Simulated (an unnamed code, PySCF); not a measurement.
Noncovalent pair: HCl (SMILES Cl) (first 2 atoms) with HCl (SMILES Cl); geometry from B3LYP-D3(BJ)/def2-TZVP, rigid monomers moved along the line of their centres of mass till Cl1···H4 is 2.86 Å.
(charge 0, multiplicity 1):
```xyz
4

Cl     0.162     0.470     0.070
H     -0.610    -0.446    -0.393
Cl    -0.775    -1.127     3.752
H     -0.355    -0.481     2.720
```

Counterpoise-corrected where a basis set is named; no monomer relaxation.

Correlated levels freeze the cores. CBS: X⁻³ extrapolation of the correlation energy, Hartree–Fock from the larger set.

Run with the unnamed code (Gaussian orbitals); PySCF for the dispersion terms. Each number belongs to the level named beside it.

PBE/def2-TZVPPD gives -69.0 meV for the interaction energy.

Problem. Where do these levels fall relative to PBE: PBE-D3(BJ)/def2-TZVPPD, r2SCAN/def2-TZVPPD, B3LYP/def2-TZVPPD, wB97M-V/def2-TZVPPD, MP2/CBS(aug-cc-pV(T+d)Z, aug-cc-pV(Q+d)Z), MP2/CBS(aug-cc-pV(T+d)Z, aug-cc-pV(Q+d)Z) + ΔCCSD(T)/aug-cc-pV(T+d)Z.

Solution. PBE-D3(BJ)/def2-TZVPPD -20.4; r2SCAN/def2-TZVPPD 0.3; B3LYP/def2-TZVPPD 22.0; wB97M-V/def2-TZVPPD -1.1; MP2/CBS(aug-cc-pV(T+d)Z, aug-cc-pV(Q+d)Z) -12.5; MP2/CBS(aug-cc-pV(T+d)Z, aug-cc-pV(Q+d)Z) + ΔCCSD(T)/aug-cc-pV(T+d)Z -5.8 meV. 2 of 6 lie above PBE; the widest gap is to B3LYP/def2-TZVPPD.

The unnamed code is a first-principles code.
